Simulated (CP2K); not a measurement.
# BNH6 (SMILES [BH3-][NH3+]): MP2/def2-TZVP

What is the energy change on altering one bond length of BNH6 at MP2/def2-TZVP? 

Program for the calculation: CP2K 2026.2.

2 further runs of the same task are left out: 1 that didn't finish, 1 set aside as unsound or not needed.

### 1 The system as given

The species is BNH6 (8 atoms), meant as a singlet with charge 0. SMILES: `[BH3-][NH3+]`. Geometry: relaxed at PBE0-D4/def2-TZVP.

Bond lengths: B1–N2 1.639 Å, B1–H3 1.212 Å, B1–H4 1.212 Å, B1–H5 1.212 Å, N2–H6 1.015 Å, N2–H7 1.015 Å, N2–H8 1.015 Å. Some angles: B1–N2–H6 110.9°, B1–N2–H7 110.9°, B1–N2–H8 110.9°, N2–B1–H3 105.3°, N2–B1–H4 105.3°, N2–B1–H5 105.3°, H6–N2–H7 108.0°, H6–N2–H8 108.0°, H7–N2–H8 108.0°, H3–B1–H4 113.3°.

### 2 A single-point energy at MP2/def2-TZVP

mol.inp

```
&global
    project_name mol
    run_type ENERGY
    print_level MEDIUM
&end global

&force_eval
    method QS
    &dft
        basis_set_file_name ./def2_tzvp.basis
        potential_file_name POTENTIAL
        charge 0
        multiplicity 1
        &qs
            method GAPW
            eps_default 1.0E-10
        &end qs
        &mgrid
            cutoff 280
            rel_cutoff 50
            ngrids 4
        &end mgrid
        &poisson
            periodic NONE
            poisson_solver MULTIPOLE
        &end poisson
        # self-consistent field
        &scf
            scf_guess ATOMIC
            eps_scf 1.0E-07
            max_scf 150
            added_mos 3
            &diagonalization
                algorithm STANDARD
            &end diagonalization
            &mixing
                method DIRECT_P_MIXING
                alpha 0.4
            &end mixing
        &end scf
        &xc
            &xc_functional NONE
            &end xc_functional
            # exact exchange
            &hf
                fraction 1
                &screening
                    eps_schwarz 1.0E-10
                    screen_on_initial_p F
                &end screening
                &interaction_potential
                    potential_type COULOMB
                &end interaction_potential
                &memory
                    max_memory 1050
                &end memory
            &end hf
            # correlation from orbitals
            &wf_correlation
                &mp2
                    method DIRECT_CANONICAL
                &end mp2
                memory 900
            &end wf_correlation
        &end xc
        # extra output
        &print
            &moments
                periodic F
                reference COM
                max_moment 1
            &end moments
            &mo ON
                energies T
                occupation_numbers T
                ndigits 6
                &each
                    qs_scf 0
                &end each
                add_last NUMERIC
            &end mo
            &lowdin ON
            &end lowdin
            &hirshfeld OFF
            &end hirshfeld
        &end print
    &end dft
    # atoms, cell and kinds
    &subsys
        &cell
            abc [angstrom] 9.5 9.1 9.9
            periodic NONE
        &end cell
        &coord
            B      4.646700     4.735750     4.215750
            N      5.044500     4.229850     5.722850
            H      4.759800     3.756550     3.510150
            H      3.505400     5.134650     4.303950
            H      5.442400     5.611550     3.952750
            H      4.978800     4.991950     6.389850
            H      5.994600     3.873650     5.746450
            H      4.424000     3.488450     6.031650
        &end coord
        &kind B
            basis_set def2-TZVP
            potential ALL
            lebedev_grid 194
            radial_grid 100
        &end kind
        &kind N
            basis_set def2-TZVP
            potential ALL
            lebedev_grid 194
            radial_grid 100
        &end kind
        &kind H
            basis_set def2-TZVP
            potential ALL
            lebedev_grid 194
            radial_grid 100
        &end kind
    &end subsys
&end force_eval
```

Started as:

```sh
$ OMP_NUM_THREADS=1 cp2k.psmp mol.inp > mol.out
```

The program printed:

```text
CP2K| version string:                                       CP2K version 2026.2
[...]
 GLOBAL| Method name                                                        CP2K
[...]
 GLOBAL| Run type                                                         ENERGY
[...]
 DFT| Spin restricted Kohn-Sham (RKS) calculation                            RKS
 DFT| Multiplicity                                                             1
[...]
 DFT| Charge                                                                   0
[...]
 QS| Method:                                                                GAPW
[...]
 QS| Density cutoff [a.u.]:                                                140.0
[...]
 QS| Relative density cutoff [a.u.]:                                        25.0
[...]
                             - Atoms:                                          8
[...]
                             - Spherical basis functions:                     98
[...]
 Number of electrons:                                                         18
[...]
     1 P_Mix/Diag. 0.40E+00    4.9     0.34082115       -83.1815164729 -8.32E+01
[...]
    14 DIIS/Diag.  0.16E-06    0.5     0.00000009       -82.6522390408 -3.33E-12
  *** SCF run converged in    14 steps ***
[...]
  Overlap energy of the core charge distribution:               0.00001125860022
  Self energy of the core charge distribution:                -72.51475830520786
  Core Hamiltonian energy:                                    -10.76501496886243
  Hartree energy:                                              27.54442715143691
  Exchange-correlation energy:                                  0.00000000000000
  Hartree-Fock Exchange energy:                               -12.64300111300178
[...]
                     Mulliken Population Analysis
 #  Atom  Element  Kind  Atomic population                           Net charge
       1     B        1          5.213081                             -0.213081
       2     N        2          7.443819                             -0.443819
       3     H        3          1.066657                             -0.066657
       4     H        3          1.066542                             -0.066542
       5     H        3          1.065989                             -0.065989
       6     H        3          0.714359                              0.285641
       7     H        3          0.714776                              0.285224
       8     H        3          0.714777                              0.285223
 # Total charge                             18.000000                  0.000000
[...]
  Dipole moment [Debye]
    X=  0.1342287E+01 Y= -0.1709541E+01 Z=  0.5080045E+01  Total=      5.5254974
[...]
 ENERGY| Total FORCE_EVAL ( QS ) energy [hartree]            -83.038192461193859
[...]
```

Wall time 17 s (1 thread of Arm Neoverse V1, shared host); peak memory 0.51 GiB.

### 3 The distorted shape at the same level

molecule.inp

```
&GLOBAL
   PROJECT_NAME molecule
   RUN_TYPE ENERGY
   PRINT_LEVEL MEDIUM
&END GLOBAL

&FORCE_EVAL
   METHOD QUICKSTEP
   &DFT
      BASIS_SET_FILE_NAME ./def2_tzvp.basis
      POTENTIAL_FILE_NAME POTENTIAL
      # Quickstep
      &QS
         METHOD GAPW
         EPS_DEFAULT 1.0E-10
      &END QS
      &MGRID
         CUTOFF 280
         REL_CUTOFF 50
         NGRIDS 4
      &END MGRID
      # cluster boundary conditions
      &POISSON
         PERIODIC NONE
         POISSON_SOLVER MULTIPOLE
      &END POISSON
      # SCF settings
      &SCF
         SCF_GUESS ATOMIC
         EPS_SCF 1.0E-06
         MAX_SCF 40
         &OT
            MINIMIZER DIIS
            PRECONDITIONER FULL_SINGLE_INVERSE
         &END OT
         &OUTER_SCF
            EPS_SCF 1.0E-06
            MAX_SCF 8
         &END OUTER_SCF
      &END SCF
      # functional
      &XC
         &XC_FUNCTIONAL NONE
         &END XC_FUNCTIONAL
         &HF
            FRACTION 1
            &SCREENING
               EPS_SCHWARZ 1.0E-10
            &END SCREENING
            &MEMORY
               MAX_MEMORY 1050
            &END MEMORY
         &END HF
         &WF_CORRELATION
            &MP2
               METHOD DIRECT_CANONICAL
            &END MP2
            MEMORY 900
         &END WF_CORRELATION
      &END XC
      &PRINT
         &MOMENTS
            PERIODIC F
            REFERENCE COM
            MAX_MOMENT 1
         &END MOMENTS
         &MO_CUBES
            NLUMO 5
            NHOMO -1
            WRITE_CUBE F
         &END MO_CUBES
         &LOWDIN ON
         &END LOWDIN
         &HIRSHFELD OFF
         &END HIRSHFELD
      &END PRINT
   &END DFT
   &SUBSYS
      # box in angstrom
      &CELL
         ABC 9.5 9.3 10.2
         PERIODIC NONE
      &END CELL
      &COORD
         B      4.646700     4.946484     4.542138
         N      5.044500     4.440584     6.049238
         H      4.816346     3.477717     3.483762
         H      3.505400     5.345384     4.630338
         H      5.442400     5.822284     4.279138
         H      4.978800     5.202684     6.716238
         H      5.994600     4.084384     6.072838
         H      4.424000     3.699184     6.358038
      &END COORD
      &KIND B
         BASIS_SET def2-TZVP
         POTENTIAL ALL
         LEBEDEV_GRID 194
         RADIAL_GRID 100
      &END KIND
      &KIND N
         BASIS_SET def2-TZVP
         POTENTIAL ALL
         LEBEDEV_GRID 194
         RADIAL_GRID 100
      &END KIND
      &KIND H
         BASIS_SET def2-TZVP
         POTENTIAL ALL
         LEBEDEV_GRID 194
         RADIAL_GRID 100
      &END KIND
   &END SUBSYS
&END FORCE_EVAL
```

Started as:

```sh
$ OMP_NUM_THREADS=1 cp2k.psmp -i molecule.inp -o molecule.out
```

The program printed, cut to the lines that bear on the results:

```text
CP2K| version string:                                       CP2K version 2026.2
[...]
 GLOBAL| Method name                                                        CP2K
[...]
 GLOBAL| Run type                                                         ENERGY
[...]
 DFT| Spin restricted Kohn-Sham (RKS) calculation                            RKS
 DFT| Multiplicity                                                             1
[...]
 DFT| Charge                                                                   0
[...]
 QS| Method:                                                                GAPW
[...]
 QS| Density cutoff [a.u.]:                                                140.0
[...]
 QS| Relative density cutoff [a.u.]:                                        25.0
[...]
                             - Atoms:                                          8
[...]
                             - Spherical basis functions:                     98
[...]
 Number of electrons:                                                         18
[...]
     1 OT DIIS     0.80E-01    4.9     0.57135956       -77.0450783258 -7.70E+01
[...]
    30 OT DIIS     0.80E-01    0.6     0.00000068       -82.5901589198 -1.16E-11
  *** SCF run converged in    30 steps ***
[...]
  Overlap energy of the core charge distribution:               0.00000769744627
  Self energy of the core charge distribution:                -72.51475830520786
  Core Hamiltonian energy:                                    -11.04207266316684
  Hartree energy:                                              27.79425143047029
  Exchange-correlation energy:                                  0.00000000000000
  Hartree-Fock Exchange energy:                               -12.51609284105946
[...]
                     Mulliken Population Analysis
 #  Atom  Element  Kind  Atomic population                           Net charge
       1     B        1          5.197166                             -0.197166
       2     N        2          7.425420                             -0.425420
       3     H        3          1.192909                             -0.192909
       4     H        3          1.033056                             -0.033056
[...]
  Dipole moment [Debye]
    X=  0.1193414E+01 Y= -0.2156412E+00 Z=  0.6293805E+01  Total=      6.4095807
[...]
 HOMO - LUMO gap [eV] :   11.505110
[...]
 ENERGY| Total FORCE_EVAL ( QS ) energy [hartree]            -82.974044526085351
[...]
```

Run time: 1.9 min. Hardware: 1 thread of Arm Neoverse V1, shared host; peak memory 0.54 GiB.

### 4 Outcome

At MP2/def2-TZVP:

```
                                                                quantity         value
                                               first shape: total energy  -83.03819 Eh
    first shape: dipole moment (of the density that the program reports)        5.53 D
                        first shape: HOMO energy (Hartree–Fock orbitals)     -11.22 eV
                        first shape: LUMO energy (Hartree–Fock orbitals)       2.57 eV
                      first shape: HOMO–LUMO gap (Hartree–Fock orbitals)      13.79 eV
                                         first shape: correlation energy    -386.0 mEh
                                           distorted shape: total energy  -82.97404 Eh
distorted shape: dipole moment (of the density that the program reports)        6.41 D
                    distorted shape: HOMO energy (Hartree–Fock orbitals)      -9.14 eV
                    distorted shape: LUMO energy (Hartree–Fock orbitals)       2.37 eV
                  distorted shape: HOMO–LUMO gap (Hartree–Fock orbitals)      11.51 eV
                                     distorted shape: correlation energy    -383.9 mEh
       energy change with the B1–H3 bond stretched from 1.212 to 1.818 Å      1.746 eV
```

In words: With the B1–H3 bond stretched from 1.212 to 1.818 Å the energy rises by 1.75 eV (40 kcal/mol). The first shape isn't relaxed at this level, so the change isn't measured from a minimum.
